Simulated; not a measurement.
Program: an electronic-structure code.

Input:

```yaml
crystal:
  periodic: [false, false, false]
  atoms:
    - { symbol: Si, position_ang: [0.279367, 0.0, -0.049184] }
    - { symbol: Cl, position_ang: [0.267167, 1.0e-06, 2.061127] }
    - { symbol: H, position_ang: [1.708703, 0.0, -0.447636] }
    - { symbol: H, position_ang: [-0.394264, 1.231076, -0.524438] }
    - { symbol: H, position_ang: [-0.394264, -1.231077, -0.524437] }
    - { symbol: F, position_ang: [-2.618568, 3.0e-06, 1.057553] }
    - { symbol: H, position_ang: [-1.993041, -3.0e-06, 1.749815] }
basis:
  gaussian: { orbitals: def2-SVP }
hamiltonian:
  xc: b3lyp
neb:
  order_check: false
  images: 5
  f_tol: 0.05
  max_iterations: 8
  max_displacement: 0.02
  optimiser: lbfgs
  final_atoms:
    - { symbol: Si, position: [-0.28106701, -3.0e-08, -0.59494321] }
    - { symbol: Cl, position: [-0.44678789, 3.0e-08, 3.61393783] }
    - { symbol: H, position: [1.03206359, -1.7e-07, 0.0981844] }
    - { symbol: H, position: [-0.45549014, 1.22344098, -1.41792294] }
    - { symbol: H, position: [-0.45549042, -1.22344102, -1.41792292] }
    - { symbol: F, position: [-1.45552343, 1.2e-07, 0.55687347] }
    - { symbol: H, position: [-1.0826047, 9.0e-08, 2.48459336] }
  initial_path: idpp
```

Run as:

```bash
$ dft run input.yaml --threads 1 --pin off --max-ram 2048MiB --backend cpu --events-out ev --progress --plain --runs-dir out
```

Q: What happens when this is run?

A: The input was rejected before any iteration.

```
Error: 7 input errors — fix all and re-run
  1. invalid value for `neb.final_atoms`: atom 0 takes position alone, and under basis.gaussian position_ang alone
  2. invalid value for `neb.final_atoms`: atom 1 takes position alone, and under basis.gaussian position_ang alone
  3. invalid value for `neb.final_atoms`: atom 2 takes position alone, and under basis.gaussian position_ang alone
  4. invalid value for `neb.final_atoms`: atom 3 takes position alone, and under basis.gaussian position_ang alone
  5. invalid value for `neb.final_atoms`: atom 4 takes position alone, and under basis.gaussian position_ang alone
  6. invalid value for `neb.final_atoms`: atom 5 takes position alone, and under basis.gaussian position_ang alone
  7. invalid value for `neb.final_atoms`: atom 6 takes position alone, and under basis.gaussian position_ang alone
```

Cost: the B3LYP/def2-SVP path search behind this (7 atoms in its input) lasted 0.03 s of wall time on one thread of Arm Neoverse V2. The host was shared, so the time is rough. The program was a development build.
